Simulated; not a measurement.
Born–Oppenheimer molecular dynamics of CHLiN (4 atoms, charge 0, multiplicity 2). It starts from a relaxed structure.

The calculation used UKS BLYP/def2-SVP.

```yaml
ensemble: NVT, Langevin thermostat
time_step: 0.5 fs
steps_asked: 150
set_temperature: 200 K
friction: 0.005 /fs
seed: 16826
```

First frame:

```xyz
4
Properties=species:S:1:pos:R:3
Li -2.121 0.469 -0.274
N -0.374 0.097 0.062
C 0.770 -0.136 0.358
H 1.725 -0.429 -0.146
```

What does the run give?

All steps were run.

```
steps done                                               : 150
time covered                                             : 75 fs
mean temperature over the second half                    : 89 K
spread of the potential energy over the second half      : 2.3 meV per atom
mean potential energy of the second half above the start : 4.5 meV per atom
```

The mean temperature of the second half is 56 % below the set value. A run of 0.075 ps of so small a system gives no equilibrium averages.

What happens to the structure?

The same pairs are bonded in the first frame and the last. Pairs count as bonded within 1.25 times the sum of covalent radii (0.12 Å more for H–H). This is one draw of velocities; another would differ in detail.

How do temperature and energy run in time?


```csv
time (fs),T (K),potential energy less start (eV)
0.0,150,0.000
2.5,98,0.018
5.0,82,0.025
7.5,110,0.013
10.0,109,0.017
12.5,99,0.027
15.0,96,0.027
17.5,128,0.008
20.0,124,0.018
22.5,105,0.030
25.0,138,0.022
27.5,193,0.011
30.0,197,0.028
32.5,141,0.047
35.0,190,0.018
37.5,149,0.030
40.0,119,0.036
42.5,118,0.031
45.0,132,0.013
47.5,102,0.022
50.0,78,0.025
52.5,118,0.010
55.0,84,0.009
57.5,84,0.018
60.0,64,0.023
62.5,84,0.008
65.0,68,0.012
67.5,57,0.022
70.0,57,0.014
72.5,69,0.004
75.0,46,0.011
```

Run time: 5.5 min on 1 thread of Arm Neoverse V2 (shared host), peak memory 0.1 GiB.
